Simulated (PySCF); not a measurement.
C₃H₅FO.
Bonds: C1–C2 (double), C2–F3, C2–O4, O4–C5. Hydrogens: H6, H7 on C1; H8, H9, H10 on C5.

Computed by this run: PBE0-D3(BJ)/def2-SVP geometry optimisation, gas phase in PySCF; density fitting, grid level 1; the optimiser is geomeTRIC in internal coordinates, started from a GFN2-xTB structure.

Step 2: E = -7940.8898 eV
```
atom  x, y, z in Å  |  force x, y, z in eV/Å
C1     -1.8128   -0.7299    0.3473    0.000   0.068   0.136
C2     -0.5977   -0.3965   -0.0837   -0.202   0.175  -0.133
F3     -0.1235   -0.8976   -1.2215    0.255  -0.006   0.021
O4      0.2209    0.4667    0.5163   -0.007  -0.179  -0.013
C5      1.4798    0.7550   -0.0542   -0.061   0.011  -0.049
H6     -2.2044   -0.2724    1.2534    0.013  -0.056   0.046
H7     -2.4083   -1.4436   -0.2181    0.010   0.020  -0.014
H8      2.0413    1.3057    0.7101   -0.017   0.009   0.000
H9      1.3789    1.3869   -0.9521    0.001  -0.016  -0.005
H10     2.0310   -0.1579   -0.3220    0.007  -0.025   0.012
```

Step 3: E = -7940.8937 eV
```
atom  x, y, z in Å  |  force x, y, z in eV/Å
C1     -1.8127   -0.7245    0.3494    0.007  -0.100  -0.167
C2     -0.6052   -0.3870   -0.1008    0.086   0.165   0.062
F3     -0.0918   -0.8735   -1.2294   -0.163  -0.111   0.036
O4      0.2126    0.4639    0.5126    0.066   0.026   0.084
C5      1.4732    0.7489   -0.0543   -0.028   0.029  -0.012
H6     -2.1933   -0.2807    1.2670    0.052  -0.013   0.013
H7     -2.4099   -1.4418   -0.2090   -0.031   0.011  -0.020
H8      2.0293    1.3073    0.7080   -0.010   0.013   0.001
H9      1.3777    1.3715   -0.9591    0.002  -0.015  -0.008
H10     2.0253   -0.1675   -0.3090    0.019  -0.003   0.011
```

Step 4: E = -7940.8971 eV
```
atom  x, y, z in Å  |  force x, y, z in eV/Å
C1     -1.8140   -0.7244    0.3438   -0.001   0.043   0.020
C2     -0.6080   -0.3741   -0.0990    0.017  -0.113   0.037
F3     -0.1051   -0.8819   -1.2224    0.008   0.057  -0.047
O4      0.2158    0.4692    0.5172   -0.006  -0.027   0.012
C5      1.4750    0.7495   -0.0539    0.001   0.025  -0.014
H6     -2.1789   -0.3059    1.2793   -0.034   0.016  -0.013
H7     -2.4169   -1.4262   -0.2285    0.012  -0.001   0.006
H8      2.0276    1.3216    0.7009   -0.003   0.012  -0.007
H9      1.3782    1.3576   -0.9681    0.000  -0.013  -0.006
H10     2.0315   -0.1688   -0.2939    0.007   0.000   0.012
```

Problem. Estimate the geometry and energy of step 5. (The exact step hangs on the optimiser's Hessian estimate; all steps are aligned on step 4, rigid shifts and turns removed.)

Solution. E = -7940.8989 eV, largest force 0.066 eV/Å
```
atom  x, y, z in Å  |  force x, y, z in eV/Å
C1     -1.8132   -0.7248    0.3458    0.000   0.001   0.014
C2     -0.6036   -0.3821   -0.0929   -0.037   0.031  -0.035
F3     -0.1109   -0.8689   -1.2305    0.015   0.011  -0.004
O4      0.2220    0.4581    0.5249    0.022  -0.052   0.035
C5      1.4763    0.7474   -0.0530   -0.006   0.022  -0.014
H6     -2.1829   -0.3089    1.2807   -0.002   0.004  -0.004
H7     -2.4198   -1.4161   -0.2352    0.005  -0.010   0.004
H8      2.0236    1.3356    0.6933   -0.004   0.008  -0.003
H9      1.3699    1.3430   -0.9743    0.000  -0.013  -0.004
H10     2.0438   -0.1667   -0.2833    0.007  -0.002   0.011
```

The energy changes by -0.0018 eV. The first-order estimate −F·Δx gives -0.0033 eV and the mean of the old and new forces, exact on a quadratic surface, -0.0020 eV. The step makes an angle of 60° with the force vector and moves no atom by more than 0.018 Å.

What follows is the cost of the whole optimisation. Time: 24 s; peak memory 0.39 GiB. Hardware: one thread, Arm Neoverse V2 (aarch64), shared host with 96 logical CPUs at a one-minute load of 44.
